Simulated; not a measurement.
# C6H6: the cost of one run

Method: the levels named in each step.

## (1) Starting point

Bond lengths: C1–C2 1.385 Å, C2–C3 1.385 Å, C3–C4 1.385 Å, C4–C5 1.385 Å, C1–C6 1.385 Å, C5–C6 1.385 Å, C1–H7 1.080 Å, C2–H8 1.080 Å, C3–H9 1.080 Å, C4–H10 1.080 Å, C5–H11 1.081 Å, C6–H12 1.080 Å. Angles (14 of 18 angles, heavy atoms first): C1–C2–C3 120.0°, C2–C1–C6 120.0°, C2–C3–C4 120.0°, C3–C4–C5 120.0°, C4–C5–C6 120.0°, C1–C6–C5 120.0°, C1–C2–H8 120.0°, C3–C2–H8 120.0°, C2–C1–H7 120.0°, C6–C1–H7 120.0°, C2–C3–H9 120.0°, C4–C3–H9 120.0°, C3–C4–H10 120.0°, C5–C4–H10 120.0°.

Coordinates:

```xyz
12

C    -0.7925    1.1348    0.0388
C    -1.3788   -0.1165   -0.0500
C    -0.5863   -1.2513   -0.0885
C     0.7924   -1.1348   -0.0382
C     1.3788    0.1164    0.0500
C     0.5864    1.2512    0.0885
H    -1.4108    2.0203    0.0696
H    -2.4548   -0.2076   -0.0896
H    -1.0437   -2.2277   -0.1581
H     1.4107   -2.0204   -0.0674
H     2.4548    0.2072    0.0896
H     1.0440    2.2275    0.1581
```

## (2) A rough first relaxation, PBE-D4/def2-SVPD

Contents of input.yaml:

```yaml
crystal:
  periodic: [false, false, false]
  atoms:
    - { symbol: C, position_ang: [-0.79247, 1.13479, 0.03876] }
    - { symbol: C, position_ang: [-1.37883, -0.11654, -0.04997] }
    - { symbol: C, position_ang: [-0.58628, -1.25128, -0.08845] }
    - { symbol: C, position_ang: [0.79245, -1.13482, -0.03821] }
    - { symbol: C, position_ang: [1.37884, 0.11644, 0.04996] }
    - { symbol: C, position_ang: [0.58638, 1.25124, 0.08845] }
    - { symbol: H, position_ang: [-1.41081, 2.02033, 0.06962] }
    - { symbol: H, position_ang: [-2.45476, -0.20755, -0.08957] }
    - { symbol: H, position_ang: [-1.04366, -2.22772, -0.15807] }
    - { symbol: H, position_ang: [1.41074, -2.02045, -0.06744] }
    - { symbol: H, position_ang: [2.4548, 0.20716, 0.08955] }
    - { symbol: H, position_ang: [1.04402, 2.22755, 0.15807] }
magnetization:
  spin_polarized: true
  initial_magnetization: 1
total_charge: -1
basis:
  gaussian: { orbitals: def2-SVPD }
hamiltonian:
  xc: pbe
  dispersion: d4
relax:
  f_tol: 0.03
  max_steps: 200
```

Launch:

```bash
$ dft run input.yaml --threads 4 --pin off --max-ram 10240MiB --backend cpu --events-out ev --progress --plain --runs-dir out
```

**Question.** How long does this run take on 4 threads of AMD EPYC 7R13 (Zen 3), shared host, and how much memory does it need?

About 90 s, with a peak of 0.65 GiB.
